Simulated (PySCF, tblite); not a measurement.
# C5H7+: Lewis adducts, part 3 of 4

tblite 0.8.0 and PySCF 2.14.0. Atoms count from 0. The steps go on from the part before.

### Step 18. Relaxing the molecule with GFN2-xTB

This step treats C7H13S+, `C[S+](C)[C@@H]1C=CCC1`.

Job settings and geometry (Å):

```
{"job": {"kind": "relax", "xc": "GFN2-xTB", "basis": "xTB"}, "charge": 1, "multiplicity": 1}
C      1.165000     0.815400    -0.100300
C     -0.183800     1.256900    -0.169700
C     -1.097300     0.125700    -0.019400
C     -0.228900    -1.078500     0.098200
C      1.133300    -0.563400     0.073000
H      2.023100     1.453200    -0.173400
H     -0.483900     2.298000    -0.277300
H     -1.789100     0.310800     0.836800
H     -1.787300     0.098700    -0.897600
H     -0.387700    -1.663700     1.063900
H     -0.381200    -1.862200    -0.676400
H      2.025600    -1.190800     0.135000
S      1.570400    -0.427700     1.888900
C      3.202100    -0.302300     2.658500
C      0.515200    -0.381500     3.331600
H      3.941900    -0.299400     1.888600
H      3.390300    -1.150400     3.334700
H      3.288300     0.624700     3.234600
H      0.633100     0.547900     3.901100
H     -0.506000    -0.468800     2.986800
H      0.718300    -1.237600     4.003700
```

Standard output:

```text
step      E/eV     max force
  0    -661.11820    5.852
  1    -661.90830    2.628
  2    -662.16589    1.486
  3    -662.38746    1.347
  4    -662.54636    1.927
  5    -662.75847    1.972
  6    -662.93526    1.281
  7    -663.16197    0.910
  8    -663.30149    0.882
  9    -663.40545    0.803
 10    -663.46154    0.713
 11    -663.51839    0.730
 12    -663.58901    0.756
 13    -663.68061    0.872
 14    -663.75180    0.747
 15    -663.80509    0.470
 16    -663.84265    0.415
 17    -663.86858    0.411
 18    -663.89936    0.439
 19    -663.92601    0.452
 20    -663.94770    0.363
 21    -663.96495    0.354
 22    -663.98323    0.373
 23    -664.00550    0.342
 24    -664.02544    0.350
 25    -664.04164    0.324
 26    -664.05377    0.266
 27    -664.06354    0.228
 28    -664.07523    0.258
 29    -664.08882    0.262
 30    -664.10295    0.329
 31    -664.11548    0.283
 32    -664.12637    0.292
 33    -664.13455    0.221
 34    -664.14098    0.236
 35    -664.14831    0.227
 36    -664.15854    0.248
 37    -664.17000    0.270
 38    -664.18065    0.254
 39    -664.18923    0.204
 40    -664.19688    0.199
 41    -664.20504    0.242
 42    -664.21330    0.305
 43    -664.22010    0.246
 44    -664.22548    0.184
 45    -664.22948    0.147
 46    -664.23235    0.090
 47    -664.23381    0.093
 48    -664.23485    0.078
 49    -664.23603    0.077
 50    -664.23744    0.088
 51    -664.23867    0.086
 52    -664.23968    0.063
 53    -664.24082    0.070
 54    -664.24251    0.092
 55    -664.24476    0.116
 56    -664.24706    0.113
 57    -664.24905    0.090
 58    -664.25095    0.099
 59    -664.25323    0.092
 60    -664.25574    0.126
 61    -664.25814    0.107
 62    -664.25979    0.088
 63    -664.26122    0.070
 64    -664.26246    0.078
 65    -664.26381    0.072
 66    -664.26490    0.072
 67    -664.26618    0.078
 68    -664.26774    0.098
 69    -664.26985    0.126
 70    -664.27176    0.148
 71    -664.27353    0.134
 72    -664.27488    0.102
 73    -664.27660    0.086
 74    -664.27787    0.094
 75    -664.27939    0.085
 76    -664.28054    0.066
 77    -664.28155    0.058
 78    -664.28223    0.053
 79    -664.28271    0.054
 80    -664.28305    0.041
 81    -664.28340    0.045
 82    -664.28388    0.041
 83    -664.28427    0.045
 84    -664.28473    0.043
 85    -664.28513    0.044
 86    -664.28557    0.051
 87    -664.28600    0.039
 88    -664.28634    0.036
 89    -664.28652    0.023
 90    -664.28660    0.023
 91    -664.28666    0.016
 92    -664.28670    0.015
 93    -664.28675    0.017
 94    -664.28679    0.018
 95    -664.28684    0.020
 96    -664.28690    0.019
 97    -664.28696    0.018
 98    -664.28704    0.023
 99    -664.28713    0.030
100    -664.28723    0.035
101    -664.28736    0.034
102    -664.28752    0.029
103    -664.28768    0.023
104    -664.28779    0.020
105    -664.28784    0.016
106    -664.28787    0.014
107    -664.28789    0.012
108    -664.28792    0.011
109    -664.28794    0.009
```

Step by step: (not every step is listed)

```
step  energy from step 0 (eV)  largest force (eV/Å)
   0                   0.0000                5.8521
   1                  -0.7901                2.6279
   2                  -1.0477                1.4865
   3                  -1.2693                1.3471
   4                  -1.4282                1.9268
   5                  -1.6403                1.9721
   6                  -1.8171                1.2812
   7                  -2.0438                0.9097
   8                  -2.1833                0.8819
  17                  -2.7504                0.4110
  26                  -2.9356                0.2661
  35                  -3.0301                0.2266
  44                  -3.1073                0.1836
  53                  -3.1226                0.0696
  62                  -3.1416                0.0880
  71                  -3.1553                0.1338
  80                  -3.1649                0.0408
  89                  -3.1683                0.0229
  98                  -3.1688                0.0226
 104                  -3.1696                0.0196
 105                  -3.1696                0.0157
 106                  -3.1697                0.0136
 107                  -3.1697                0.0124
 108                  -3.1697                0.0110
 109                  -3.1697                0.0088
```

Close pairs (by a distance rule), those that changed most:

```
 bond  before (Å)  after (Å)  change (Å)
C0–C4       1.390      1.486      +0.096
C0–C1       1.421      1.328      -0.093
C3–C4       1.457      1.533      +0.077
C3–H9       1.140      1.089      -0.052
C2–C3       1.489      1.539      +0.050
C1–C2       1.462      1.492      +0.030
C2–H8       1.117      1.090      -0.027
C2–H7       1.116      1.092      -0.024
```

The final coordinates are the input of the step that follows.

### Step 19. Harmonic vibrations with GFN2-xTB

Job settings and geometry (Å):

```
{"job": {"kind": "ir", "xc": "GFN2-xTB", "basis": "xTB"}, "charge": 1, "multiplicity": 1}
C      1.115673     0.843320     0.390596
C     -0.131001     1.248502     0.175647
C     -1.090119     0.113877     0.043183
C     -0.187298    -1.132877     0.027751
C      1.200025    -0.638731     0.454197
H      1.981162     1.473981     0.484298
H     -0.448568     2.270977     0.076334
H     -1.806914     0.113546     0.867018
H     -1.668782     0.203924    -0.875776
H     -0.560446    -1.930311     0.668270
H     -0.124345    -1.532722    -0.983377
H      2.014470    -1.069084    -0.128210
S      1.588803    -1.269660     2.189646
C      3.160320    -0.433950     2.518349
C      0.487291    -0.263612     3.209438
H      3.892315    -0.783419     1.795710
H      3.486377    -0.713339     3.516272
H      3.041989     0.642319     2.450284
H      0.438789     0.749147     2.816858
H     -0.497995    -0.719945     3.199054
H      0.869628    -0.267140     4.225824
```

Standard output:

```text
mode    cm-1     km/mol
  1      51.8      0.66
  2      96.1      0.30
  3     138.2      0.24
  4     168.1      0.52
  5     178.8      0.40
  6     193.9      2.94
  7     245.1      0.18
  8     289.1      0.82
  9     296.9      0.36
 10     409.6      3.74
 11     573.3      9.55
 12     690.3      0.17
 13     708.0      6.98
 14     736.6     24.71
 15     747.9     19.30
 16     785.7     29.62
 17     836.3      7.85
 18     886.0      1.59
 19     887.0      4.79
 20     911.5      4.25
 21     946.8     28.83
 22     956.8      2.95
 23     976.2     11.92
 24     991.4     24.88
 25    1010.0      2.62
 26    1037.8      6.07
 27    1098.2      7.06
 28    1107.2      1.35
 29    1126.4      1.01
 30    1159.5     12.07
 31    1183.1     18.78
 32    1218.0      1.67
 33    1257.6      1.66
 34    1284.8      7.54
 35    1312.8      7.57
 36    1316.7      3.13
 37    1318.6     11.91
 38    1400.0     10.41
 39    1414.8     23.57
 40    1418.4      8.64
 41    1427.0     26.81
 42    1451.4     11.84
 43    1472.6     29.88
 44    1657.4     29.97
 45    2971.3      7.39
 46    2980.9      1.07
 47    3009.8      7.51
 48    3013.5      6.40
 49    3026.0      6.06
 50    3027.4      4.60
 51    3051.8      4.28
 52    3056.9      0.50
 53    3060.7      7.60
 54    3064.6      3.51
 55    3066.8      1.09
 56    3133.4      1.58
 57    3147.9      7.24
ZPE 472.434  H(298)-E 500.822  G(298)-E 382.431 kJ/mol  S 397.09 J/(mol K)
```

Which atoms move in the most intense modes:

```
cm⁻¹  km/mol                                   atoms
 737    24.7            S12 34 %, C14 29 %, C13 25 %
 786    29.6               H6 23 %, C0 18 %, H5 17 %
 947    28.8  H16 24 %, H18 15 %, H20 15 %, H17 13 %
 991    24.9            H19 24 %, H15 18 %, H17 13 %
1415    23.6  H17 35 %, H15 17 %, H18 16 %, H16 12 %
1427    26.8  H16 28 %, H15 21 %, H19 20 %, H20 12 %
1473    29.9     H9 34 %, H10 33 %, H8 12 %, H7 12 %
1657    30.0                        C1 49 %, C0 45 %
```

### Step 20. Relaxing the molecule at PBE0-D3(BJ)/def2-SVP

This step treats C₇H₁₃S+, `C[S+](C)[C@@H]1C=CCC1`.

The job, as its differences from that of step 19:

```diff
@@ -1,2 +1,2 @@
-{"job": {"kind": "ir", "xc": "GFN2-xTB", "basis": "xTB"}, "charge": 1, "multiplicity": 1}
+{"job": {"xc": "PBE0", "basis": "def2-SVP", "d3": "d3bj", "grid": 1, "kind": "geom"}, "charge": 1, "multiplicity": 1}
 C      1.115673     0.843320     0.390596
```

Standard output:

```text
step   0  E = -671.71721939  max force = 0.013169
step   1  E = -671.72021828  max force = 0.003591
step   2  E = -671.72038569  max force = 0.000914
step   3  E = -671.72042153  max force = 0.000591
step   4  E = -671.72042802  max force = 0.000217
optimisation converged
```

Wall time 97 s (1 thread of Arm Neoverse V1, shared host); peak memory 0.82 GiB.

Along the way:

```
step  energy from step 0 (eV)  largest force component (eV/Å)
   0                   0.0000                          0.6772
   1                  -0.0816                          0.1847
   2                  -0.0862                          0.0470
   3                  -0.0871                          0.0304
   4                  -0.0873                          0.0112
```

Close pairs (by a distance rule), those that changed most:

```
   bond  before (Å)  after (Å)  change (Å)
  C1–H6       1.075      1.093      +0.018
  C0–H5       1.075      1.091      +0.016
S12–C13       1.810      1.795      -0.015
S12–C14       1.807      1.793      -0.014
 C4–S12       1.887      1.873      -0.014
  C0–C1       1.328      1.342      +0.013
C13–H17       1.085      1.098      +0.013
  C2–H7       1.092      1.105      +0.012
```

The end geometry stands in the next job.

```
                         at the end point                value
  point group (found at 0.08 Å tolerance)                   C1
rotational constants (GHz, main isotopes)  2.983, 1.260, 1.197
```

### Step 21. Single point (C7H13S+): wB97X-D3(BJ)/ma-def2-SVP

Geometry: PBE0-D3(BJ)/def2-SVP.

Job settings and geometry (Å):

```
{"job": {"kind": "sp", "xc": "wB97X", "basis": "ma-def2-SVP", "d3": "d3bj", "grid": 2}, "charge": 1, "multiplicity": 1}
C      1.165756     0.849424     0.312190
C     -0.101006     1.249945     0.124664
C     -1.069467     0.110278     0.083777
C     -0.161865    -1.130362     0.027914
C      1.233292    -0.634071     0.442176
H      2.039911     1.502098     0.341878
H     -0.402765     2.292422    -0.004518
H     -1.735867     0.128809     0.964415
H     -1.738034     0.172458    -0.788820
H     -0.524666    -1.984134     0.620414
H     -0.082998    -1.491113    -1.007834
H      2.055996    -1.121031    -0.105886
S      1.612369    -1.207671     2.184352
C      3.141529    -0.350199     2.570411
C      0.420301    -0.331602     3.196902
H      3.905448    -0.712254     1.868889
H      3.427921    -0.632747     3.592518
H      3.011381     0.736635     2.485629
H      0.363811     0.721807     2.887730
H     -0.547583    -0.835237     3.078368
H      0.748152    -0.423808     4.241125
```

Standard output:

```text
coarse grid: 17288 points
cycle   1  E = -672.2282013612  dE =  1.602e+00  |g| = 4.012e-01  |ddm| = 8.435e+00
cycle   2  E = -672.2680175986  dE = -3.982e-02  |g| = 2.547e-01  |ddm| = 2.736e+00
cycle   3  E = -672.2844054352  dE = -1.639e-02  |g| = 5.023e-02  |ddm| = 1.076e+00
cycle   4  E = -672.2850696634  dE = -6.642e-04  |g| = 2.804e-02  |ddm| = 2.306e-01
cycle   5  E = -672.2852692621  dE = -1.996e-04  |g| = 3.060e-03  |ddm| = 7.365e-02
cycle   6  E = -672.2852742637  dE = -5.002e-06  |g| = 1.390e-03  |ddm| = 1.889e-02
final grid: 160040 points
cycle   7  E = -672.3568853842  dE = -2.368e-05  |g| = 3.088e-03  |ddm| = 1.083e-01
cycle   8  E = -672.3568867138  dE = -1.330e-06  |g| = 2.361e-03  |ddm| = 1.795e-02
cycle   9  E = -672.3568880686  dE = -1.355e-06  |g| = 1.896e-04  |ddm| = 5.829e-03
cycle  10  E = -672.3568880844  dE = -1.582e-08  |g| = 1.351e-04  |ddm| = 1.912e-03
cycle  11  E = -672.3568880896  dE = -5.172e-09  |g| = 2.747e-05  |ddm| = 4.200e-04
converged SCF energy = -672.3568880896
```

It took 22 s on 1 thread of Arm Neoverse V1, shared host; peak memory 1 GiB.

### Step 22. Single point (C₂H₆S): wB97X-D3(BJ)/ma-def2-SVP

Geometry: PBE0-D3(BJ)/def2-SVP.

Job settings and geometry (Å):

```
{"job": {"kind": "sp", "xc": "wB97X", "basis": "ma-def2-SVP", "d3": "d3bj", "grid": 2}, "charge": 0, "multiplicity": 1}
S      0.051502     0.234333    -1.117819
C      1.379491     0.028142     0.084205
C     -1.372190    -0.018097    -0.040888
H      2.326383     0.168410    -0.455576
H      1.374480    -0.980962     0.524634
H      1.320441     0.779093     0.887219
H     -1.414027     0.737700     0.758753
H     -2.270920     0.084341    -0.664896
H     -1.369734    -1.024391     0.405915
```

Standard output:

```text
coarse grid: 7520 points
cycle   1  E = -477.8321830102  dE =  7.191e-02  |g| = 1.982e-01  |ddm| = 2.722e+00
cycle   2  E = -477.8444937339  dE = -1.231e-02  |g| = 1.173e-01  |ddm| = 4.257e-01
cycle   3  E = -477.8480065788  dE = -3.513e-03  |g| = 2.361e-02  |ddm| = 1.608e-01
cycle   4  E = -477.8482146562  dE = -2.081e-04  |g| = 5.653e-03  |ddm| = 5.967e-02
cycle   5  E = -477.8482280700  dE = -1.341e-05  |g| = 1.301e-03  |ddm| = 2.204e-02
cycle   6  E = -477.8482289322  dE = -8.623e-07  |g| = 3.519e-04  |ddm| = 6.676e-03
final grid: 66400 points
cycle   7  E = -477.8962065581  dE = -7.100e-06  |g| = 2.032e-03  |ddm| = 1.189e-02
cycle   8  E = -477.8962070854  dE = -5.273e-07  |g| = 1.558e-03  |ddm| = 3.309e-03
cycle   9  E = -477.8962076817  dE = -5.964e-07  |g| = 7.891e-05  |ddm| = 1.455e-03
cycle  10  E = -477.8962076860  dE = -4.244e-09  |g| = 3.078e-05  |ddm| = 2.858e-04
converged SCF energy = -477.8962076860
```

Run time: 1.6 s. Hardware: 1 thread of Arm Neoverse V1, shared host; peak memory 0.47 GiB.

### Step 23. Relaxing the molecule with GFN2-xTB

This step treats C8H13O+, `CC(C)=[O+][C@@H]1C=CCC1`.

Job settings and geometry (Å):

```
{"job": {"kind": "relax", "xc": "GFN2-xTB", "basis": "xTB"}, "charge": 1, "multiplicity": 1}
C      1.165000     0.815400    -0.100300
C     -0.183800     1.256900    -0.169700
C     -1.097300     0.125700    -0.019400
C     -0.228900    -1.078500     0.098200
C      1.133300    -0.563400     0.073000
H      2.023100     1.453200    -0.173400
H     -0.483900     2.298000    -0.277300
H     -1.789100     0.310800     0.836800
H     -1.787300     0.098700    -0.897600
H     -0.387700    -1.663700     1.063900
H     -0.381200    -1.862200    -0.676400
H      2.025600    -1.190800     0.135000
O      1.472900    -0.456100     1.492200
C      1.778900    -0.376700     2.635700
C      0.720500    -0.479100     3.730800
C      3.186100    -0.139100     3.121600
H      0.597200     0.486200     4.228200
H      1.037100    -1.220800     4.504800
H     -0.229300    -0.802700     3.299000
H      3.571800    -1.030600     3.639800
H      3.825100     0.068000     2.236800
H      3.245500     0.703300     3.810200
```

Standard output:

```text
step      E/eV     max force
  0    -742.01413    6.854
  1    -742.97087    3.207
  2    -743.31405    2.153
  3    -743.54819    1.485
  4    -743.65068    1.154
  5    -743.74428    0.956
  6    -743.81857    0.871
  7    -743.87418    0.695
  8    -743.92489    0.592
  9    -743.95872    0.459
 10    -743.99077    0.554
 11    -744.02165    0.580
 12    -744.05658    0.448
 13    -744.08796    0.351
 14    -744.11585    0.382
 15    -744.14695    0.413
 16    -744.18810    0.455
 17    -744.23701    0.497
 18    -744.28807    0.568
 19    -744.34037    0.516
 20    -744.39590    0.611
 21    -744.44976    0.539
 22    -744.48814    0.596
 23    -744.51911    0.464
 24    -744.54714    0.357
 25    -744.59201    0.401
 26    -744.61396    0.342
 27    -744.63945    0.306
 28    -744.65544    0.331
 29    -744.67373    0.316
 30    -744.68971    0.300
 31    -744.70426    0.242
 32    -744.71513    0.227
 33    -744.72519    0.244
 34    -744.73447    0.244
 35    -744.74358    0.226
 36    -744.75156    0.226
 37    -744.75877    0.209
 38    -744.76496    0.227
 39    -744.76968    0.143
 40    -744.77267    0.115
 41    -744.77456    0.092
 42    -744.77624    0.135
 43    -744.77837    0.136
 44    -744.78090    0.106
 45    -744.78321    0.115
 46    -744.78506    0.109
 47    -744.78695    0.109
 48    -744.78939    0.121
 49    -744.79240    0.153
 50    -744.79526    0.118
 51    -744.79752    0.111
 52    -744.79956    0.113
 53    -744.80196    0.136
 54    -744.80475    0.161
 55    -744.80754    0.148
 56    -744.81021    0.110
 57    -744.81293    0.110
 58    -744.81583    0.144
 59    -744.81921    0.128
 60    -744.82244    0.149
 61    -744.82527    0.132
 62    -744.82736    0.117
 63    -744.82920    0.110
 64    -744.83057    0.107
 65    -744.83175    0.071
 66    -744.83225    0.059
 67    -744.83270    0.058
 68    -744.83311    0.048
 69    -744.83358    0.054
 70    -744.83403    0.051
 71    -744.83440    0.044
 72    -744.83472    0.041
 73    -744.83508    0.050
 74    -744.83552    0.052
 75    -744.83600    0.058
 76    -744.83654    0.064
 77    -744.83720    0.070
 78    -744.83807    0.077
 79    -744.83901    0.066
 80    -744.83983    0.069
 81    -744.84043    0.079
 82    -744.84099    0.078
 83    -744.84157    0.076
 84    -744.84221    0.074
 85    -744.84283    0.064
 86    -744.84331    0.048
 87    -744.84377    0.051
 88    -744.84425    0.043
 89    -744.84465    0.047
 90    -744.84499    0.040
 91    -744.84532    0.048
 92    -744.84566    0.045
 93    -744.84600    0.053
 94    -744.84637    0.049
 95    -744.84675    0.047
 96    -744.84701    0.034
 97    -744.84715    0.020
 98    -744.84724    0.021
 99    -744.84732    0.023
100    -744.84742    0.026
101    -744.84753    0.021
102    -744.84762    0.018
103    -744.84769    0.018
104    -744.84774    0.017
105    -744.84780    0.019
106    -744.84788    0.022
107    -744.84801    0.027
108    -744.84820    0.034
109    -744.84846    0.042
110    -744.84876    0.046
111    -744.84912    0.051
112    -744.84946    0.059
113    -744.84995    0.053
114    -744.85040    0.051
115    -744.85101    0.037
116    -744.85130    0.035
117    -744.85182    0.081
118    -744.85199    0.086
119    -744.85257    0.042
120    -744.85295    0.051
121    -744.85354    0.066
122    -744.85417    0.064
123    -744.85491    0.052
124    -744.85543    0.073
125    -744.85533    0.117
126    -744.85624    0.056
127    -744.85652    0.040
128    -744.85706    0.057
129    -744.85741    0.050
130    -744.85794    0.056
131    -744.85839    0.043
132    -744.85813    0.139
133    -744.85891    0.038
134    -744.85912    0.037
135    -744.86015    0.088
136    -744.86075    0.072
137    -744.86214    0.068
138    -744.86285    0.059
139    -744.86330    0.063
140    -744.86406    0.064
141    -744.86465    0.061
142    -744.86509    0.032
143    -744.86534    0.038
144    -744.86553    0.030
145    -744.86567    0.026
146    -744.86578    0.022
147    -744.86589    0.020
148    -744.86598    0.018
149    -744.86605    0.016
150    -744.86611    0.017
151    -744.86618    0.018
152    -744.86627    0.021
153    -744.86642    0.027
154    -744.86662    0.034
155    -744.86687    0.040
156    -744.86715    0.041
157    -744.86746    0.045
158    -744.86780    0.046
159    -744.86823    0.040
160    -744.86864    0.046
161    -744.86909    0.039
162    -744.86946    0.058
163    -744.86993    0.041
164    -744.87035    0.053
165    -744.87073    0.039
166    -744.87090    0.032
167    -744.87103    0.025
168    -744.87111    0.024
169    -744.87118    0.017
170    -744.87123    0.014
171    -744.87129    0.015
172    -744.87132    0.019
173    -744.87136    0.014
174    -744.87139    0.009
```

Relaxation path: (not every step is listed)

```
step  energy from step 0 (eV)  largest force (eV/Å)
   0                   0.0000                6.8540
   1                  -0.9567                3.2072
   2                  -1.2999                2.1528
   3                  -1.5341                1.4850
   4                  -1.6365                1.1544
   5                  -1.7301                0.9557
   6                  -1.8044                0.8715
   7                  -1.8601                0.6955
   8                  -1.9108                0.5920
  24                  -2.5330                0.3571
  40                  -2.7585                0.1151
  56                  -2.7961                0.1096
  72                  -2.8206                0.0408
  88                  -2.8301                0.0431
 104                  -2.8336                0.0168
 120                  -2.8388                0.0511
 136                  -2.8466                0.0719
 152                  -2.8521                0.0210
 168                  -2.8570                0.0237
 169                  -2.8570                0.0167
 170                  -2.8571                0.0140
 171                  -2.8572                0.0154
 172                  -2.8572                0.0190
 173                  -2.8572                0.0142
 174                  -2.8573                0.0094
```

Distances of close pairs at the start and the end, largest changes first:

```
   bond  before (Å)  after (Å)  change (Å)
  C0–C4       1.390      1.506      +0.116
  C0–C1       1.421      1.324      -0.097
  C3–C4       1.457      1.536      +0.079
O12–C13       1.186      1.258      +0.071
C13–C14       1.526      1.472      -0.055
  C3–H9       1.140      1.088      -0.052
  C2–C3       1.489      1.539      +0.050
C13–C15       1.508      1.473      -0.034
```

The next job starts from the end point, and lists it.

(Continued in part 4 of 4.)
